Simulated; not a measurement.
Trial structure: [H3Si]+ (intended: bonds Si1–H2, Si1–H3, Si1–H4), every atom displaced at random, sigma 0.10 A.

```xyz
4

Si    -0.0005    -0.1092    -0.0115
H     -0.6157     1.4625     0.0134
H      1.4507     0.1141    -0.0694
H     -0.8345    -1.4674     0.0675
```
Charge +1, spin multiplicity 1.

Task: Does this structure survive relaxation with frozen-core CCSD(T)/def2-TZVP, restricted, and what comes out?

Result: After 4 energy evaluations the energy has fallen by 62.5 kJ/mol and the intended bonds are there. The end point (D3h): minimum.

Final geometry:
```xyz
4

Si    -0.0001     0.0000    -0.0001
H     -0.7134     1.2803     0.0168
H      1.4637    -0.0223    -0.0723
H     -0.7502    -1.2580     0.0556
```

Bonds are judged by distance (1.2 times the sum of covalent radii, 1.32 for bridging hydrogen, 1.5 where pieces are held stiffly; atoms across a flat four-ring of two O, N, S or halogen bridges, and doubly bridged s-block atoms, are not joined).
